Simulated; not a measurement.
Job for the program: R-B2PLYP/def2-TZVPPD on CH4 (SMILES C) with ghost functions. Files ending in .json are basis or fitting sets from the Basis Set Exchange.

Input:
```yaml
crystal:
  periodic: [false, false, false]
  atoms:
    - {symbol: C, position_ang: [0.00177899, -0.09046503, 0.20816642]}
    - {symbol: H, position_ang: [0.38483717, -0.03687533, -0.80989607]}
    - {symbol: H, position_ang: [-0.33411219, -1.10567794, 0.41539288]}
    - {symbol: H, position_ang: [0.79038180, 0.18139651, 0.90802214]}
    - {symbol: H, position_ang: [-0.83479929, 0.59879233, 0.31607937]}
basis:
  gaussian:
    orbitals: def2-TZVPPD.json
    ghost_atoms:
      - {symbol: Si, position_ang: [-0.91301048, -0.01164449, 3.90067210]}
      - {symbol: Cl, position_ang: [1.10432548, 0.42243292, 4.02446867]}
      - {symbol: H, position_ang: [-1.57321912, 1.04725016, 3.11435936]}
      - {symbol: H, position_ang: [-1.46004405, -0.05297133, 5.27102273]}
      - {symbol: H, position_ang: [-1.07163691, -1.32208756, 3.24286858]}
hamiltonian:
  xc: {name: B2PLYP}
magnetization: {spin_polarized: false}
correlation: {electrons: outside_noble_gas}
scf: {lower_state_search: off}
```

The head of its log:

```
Functional definition: B2PLYP
[...]
these checks for a lower state are left out or cut short: stability, starts, cluster_reference, orbital_swaps, neighbouring_geometries, increment
integrals: 0.56 GiB planned
1413 factors; integrals over basis functions are off by at most 1.2e-3 eV
mean field: 1.04 GiB planned
mean field evaluation 1: about -1097.1496 eV, gradient 3.6e1 eV
mean field evaluation 2: about -1097.1486 eV, gradient 3.6e1 eV
mean field evaluation 4: about -1099.9728 eV, gradient 6.7e-1 eV
mean field evaluation 8: about -1099.9743 eV, gradient 6.2e-3 eV
mean field -1099.97429994 eV, -40.4233099333 hartree, gradient 6.2e-7 eV, S^2 0.000000; 0 other end points of the search recorded, 0 dependent functions left out
1 core orbitals not correlated
reference -1099.97441784 eV, -40.4233142660 hartree; 4, 4 occupied and 250, 250 virtual orbitals, 1413 factors
```

Q: Give the final energy of this run.

A: -40.4875 hartree.
